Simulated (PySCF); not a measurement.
# One shape, several levels: C4H5NS (SMILES Cc1cscn1)

We compute a comparison of 6 runs (HF/STO-3G, HF/def2-SVP, B3LYP/6-31G*, B2PLYP/pcseg-1, CCSD(T)/6-31G*) of C4H5NS. Input form: a Python script.

Program for the calculation: PySCF 2.14.0.

1 further run of the same task is left out (set aside as unsound or not needed).

## (1) The system as given

The species is C4H5NS (11 atoms), meant as a singlet with charge 0. As SMILES, `Cc1cscn1`. The shape is that of a PBE0-D4/def2-TZVP optimisation.

Bond lengths: C1–C2 1.488 Å, C2–C3 1.364 Å, C3–S4 1.706 Å, S4–C5 1.714 Å, C2–N6 1.370 Å, C5–N6 1.295 Å, C1–H7 1.090 Å, C1–H8 1.093 Å, C1–H9 1.093 Å, C3–H10 1.079 Å, C5–H11 1.082 Å. Some angles: C1–C2–C3 126.1°, C1–C2–N6 119.4°, C3–C2–N6 114.5°, C2–C3–S4 110.3°, C3–S4–C5 89.2°, S4–C5–N6 115.0°, C2–N6–C5 111.0°, C2–C1–H7 111.3°, C2–C1–H8 110.4°, C2–C1–H9 110.4°.

## (2) Energy and gradient at HF/STO-3G (run 1)

Contents of calc.py:

```python
import pyscf.grad
from pyscf import gto

system = gto.M(
    atom='''
C     -0.293909    -1.259162     2.870475
C     -0.007370    -0.137534     0.307855
C      2.209600     0.201086    -0.963363
S      1.654191     1.550955    -3.836919
C     -1.512575     1.578016    -3.159320
N     -2.110919     0.657965    -0.972737
H      1.530168    -1.802818     3.658018
H     -1.505053    -2.929586     2.794338
H     -1.190962     0.089479     4.150840
H      4.097172    -0.270136    -0.354059
H     -2.870343     2.321736    -4.495167
''',
    verbose=4,
    spin=0,
    basis='sto-3g',
    unit='bohr',
    max_memory=1860,
)

hf = system.RHF()
hf.conv_tol = 1e-10
hf.kernel()
if not hf.converged:
    hf = hf.newton().run(hf.mo_coeff, hf.mo_occ)

e_tot = hf.e_tot
print('E(%s) = %.9f' % ('HF', e_tot))
grad = hf.Gradients().kernel()
hf.analyze()
```

Started as:

```console
$ OMP_NUM_THREADS=1 python calc.py
```

The log of the run:

```text
PySCF version 2.14.0

[... 85 lines left out ...]
One-electron Energy =                -1373.482248483468084
[... 7 lines left out ...]
MO #3   energy= -11.0661052745654  occ= 2
[... 5 lines left out ...]
MO #9   energy= -6.35941907989113  occ= 2
[... 5 lines left out ...]
MO #15  energy= -0.734015469594763 occ= 2
[... 5 lines left out ...]
MO #21  energy= -0.48424328418014  occ= 2
[... 5 lines left out ...]
MO #27  energy= 0.25104063509437   occ= 0
[... 5 lines left out ...]
MO #33  energy= 0.695972735905308  occ= 0
[... 5 lines left out ...]
MO #39  energy= 1.04963102513778   occ= 0
[... 53 lines left out ...]
Dipole moment(X, Y, Z, Debye):  1.66245,  0.12606, -0.66704
```

It took 6.9 s on 1 thread of Intel Xeon at 2.50GHz (Skylake/Cascade Lake), shared host; peak memory 0.12 GiB.

## (3) Energy and forces at HF/def2-SVP (run 2)

Contents of run.py:

```python
# 4-methylthiazole
import pyscf.grad
from pyscf import gto

system = gto.M(
    atom='''
C       -0.155530      -0.666320       1.518990
C       -0.003900      -0.072780       0.162910
C        1.169270       0.106410      -0.509790
S        0.875360       0.820730      -2.030410
C       -0.800420       0.835050      -1.671840
N       -1.117050       0.348180      -0.514750
H        0.809730      -0.954010       1.935740
H       -0.796440      -1.550270       1.478700
H       -0.630230       0.047350       2.196530
H        2.168130      -0.142950      -0.187360
H       -1.518920       1.228610      -2.378740
''',
    basis='def2-svp',
    verbose=4,
    max_memory=1860,
    spin=0,
    charge=0,
)

mf = system.RHF()
mf.conv_tol = 1e-10
mf.kernel()
if not mf.converged:
    mf = mf.newton().run(mf.mo_coeff, mf.mo_occ)

e_tot = mf.e_tot
print('Final energy', e_tot)
grad = mf.Gradients().kernel()
dip = mf.dip_moment()
pop, q = mf.mulliken_pop()
```

Started as:

```console
$ OMP_NUM_THREADS=1 python run.py
```

The log of the run:

```text
PySCF version 2.14.0

[... 71 lines left out ...]
converged SCF energy = -606.063386453801
Final energy -606.0633864538011
[... 11 lines left out ...]
Dipole moment(X, Y, Z, Debye):  1.23839, -0.07552, -0.11892
[... 125 lines left out ...]
charge of   10H =      0.08518
```

Run time: 29 s. Hardware: 1 thread of Intel Xeon at 2.50GHz (Skylake/Cascade Lake), shared host; peak memory 0.28 GiB.

## (4) Energy and gradient at B3LYP/6-31G(d) (spherical functions) (run 3)

Contents of calc.py:

```python
# 4-methylthiazole
import pyscf.grad
from pyscf import gto, dft

system = gto.Mole()
system.atom = '''
C     -0.293909    -1.259162     2.870475
C     -0.007370    -0.137534     0.307855
C      2.209600     0.201086    -0.963363
S      1.654191     1.550955    -3.836919
C     -1.512575     1.578016    -3.159320
N     -2.110919     0.657965    -0.972737
H      1.530168    -1.802818     3.658018
H     -1.505053    -2.929586     2.794338
H     -1.190962     0.089479     4.150840
H      4.097172    -0.270136    -0.354059
H     -2.870343     2.321736    -4.495167
'''
system.spin = 0
system.unit = 'bohr'
system.max_memory = 1860
system.basis = '6-31g*'
system.verbose = 4
system.charge = 0
system.build()

mf = dft.RKS(system, xc='b3lyp')
mf.grids.level = 5
mf.conv_tol = 1e-10
mf.kernel()
if not mf.converged:
    mf = mf.newton().run(mf.mo_coeff, mf.mo_occ)

e_tot = mf.e_tot
print(f'total energy: {e_tot:.8f} hartree')
grad = mf.Gradients().kernel()
dip = mf.dip_moment()
pop, q = mf.mulliken_pop()
```

Started as:

```console
$ OMP_NUM_THREADS=1 python calc.py
```

The log of the run:

```text
PySCF version 2.14.0

[... 83 lines left out ...]
converged SCF energy = -608.35994565358
total energy: -608.35994565 hartree
[... 12 lines left out ...]
Dipole moment(X, Y, Z, Debye):  1.17736, -0.13234,  0.02165
[... 110 lines left out ...]
charge of   10H =      0.17933
```

Wall time 95 s (1 thread of Intel Xeon at 2.50GHz (Skylake/Cascade Lake), shared host); peak memory 1 GiB.

Runs 4 to 5 aren't shown in full; the table further down has their settings and results.

## (5) A single-point energy at CCSD(T)/6-31G(d) (spherical functions) (run 6)

Contents of job.py:

```python
from pyscf import gto, scf, cc

mol = gto.M(
    atom=[
    ('C', (-0.155530, -0.666320, 1.518990)),
    ('C', (-0.003900, -0.072780, 0.162910)),
    ('C', (1.169270, 0.106410, -0.509790)),
    ('S', (0.875360, 0.820730, -2.030410)),
    ('C', (-0.800420, 0.835050, -1.671840)),
    ('N', (-1.117050, 0.348180, -0.514750)),
    ('H', (0.809730, -0.954010, 1.935740)),
    ('H', (-0.796440, -1.550270, 1.478700)),
    ('H', (-0.630230, 0.047350, 2.196530)),
    ('H', (2.168130, -0.142950, -0.187360)),
    ('H', (-1.518920, 1.228610, -2.378740)),
],
    max_memory=1860,
    basis='6-31g*',
    verbose=4,
    charge=0,
)

mf = scf.RHF(mol)
mf.conv_tol = 1e-10
mf.kernel()
if not mf.converged:
    mf = mf.newton().run(mf.mo_coeff, mf.mo_occ)

mycc = cc.CCSD(mf, frozen=10)
mycc.kernel()
e_t = mycc.ccsd_t()
etot = mycc.e_tot + e_t
print('E(%s) = %.9f' % ('CCSD(T)', etot))
mf.analyze()
```

Started as:

```console
$ OMP_NUM_THREADS=1 python job.py
```

The log of the run:

```text
PySCF version 2.14.0

[... 98 lines left out ...]
CCSD converged
[... 18 lines left out ...]
MO #7   energy= -8.99025977431838  occ= 2
[... 12 lines left out ...]
MO #20  energy= -0.564822187672133 occ= 2
[... 12 lines left out ...]
MO #33  energy= 0.29089409708785   occ= 0
[... 12 lines left out ...]
MO #46  energy= 0.742691108609923  occ= 0
[... 12 lines left out ...]
MO #59  energy= 1.11571287450559   occ= 0
[... 12 lines left out ...]
MO #72  energy= 1.60641343793222   occ= 0
[... 12 lines left out ...]
MO #85  energy= 2.51652260983632   occ= 0
[... 12 lines left out ...]
MO #98  energy= 3.459727548778     occ= 0
[... 112 lines left out ...]
Dipole moment(X, Y, Z, Debye):  1.21113, -0.07743, -0.10817
```

It took 84 s on 1 thread of Intel Xeon at 2.50GHz (Skylake/Cascade Lake), shared host; peak memory 0.64 GiB.

## (6) The series

```csv
run,level,integration grid,Cartesian functions,energy (Eh),dipole moment (D) of the reference,HOMO energy (eV),LUMO energy (eV),wall time
1,HF/STO-3G,–,no,-599.430941,1.80,-7.25,6.83,6.9 s
2,HF/def2-SVP,–,no,-606.063386,1.25,-9.12,3.22,29 s
3,B3LYP/6-31G* (spherical functions),5,no,-608.359946,1.18,-6.54,-0.48,95 s
4,B3LYP/6-31G* (Cartesian functions),5,yes,-608.367216,1.19,-6.55,-0.49,1.8 min
5,B2PLYP/pcseg-1,5,no,-607.936939,1.36,-7.83,0.70,78 s
6,CCSD(T)/6-31G* (spherical functions),–,no,-607.192465,1.22,-8.98,3.40,84 s
```

## (7) Summary of results

```
                                           quantity          value
                                run 6: total energy  -607.19246 Eh
        run 6: dipole moment (Hartree–Fock density)         1.22 D
         run 6: HOMO energy (Hartree–Fock orbitals)       -8.98 eV
         run 6: LUMO energy (Hartree–Fock orbitals)        3.40 eV
       run 6: HOMO–LUMO gap (Hartree–Fock orbitals)       12.38 eV
run 6: correlation energy (10 core orbitals frozen)     -865.6 mEh
                              run 6: (T) correction     -35.25 mEh
                               run 6: T1 diagnostic          0.014
```

What this shows: Over runs 1, 2, 3, 4, 5 the dipole moment (its size) runs from 1.18 D (B3LYP/6-31G*) to 1.80 D (HF/STO-3G). The two ends differ in method and basis. Over runs 1, 2, 3, 4, 5 the HOMO–LUMO gap runs from 6.06 eV (B3LYP/6-31G*) to 14.09 eV (HF/STO-3G). Totals of different functionals can't be ranked against each other. In run 1 the basis is minimal, so the values are rough. All runs together took 6.7 min, the longest 1.8 min.
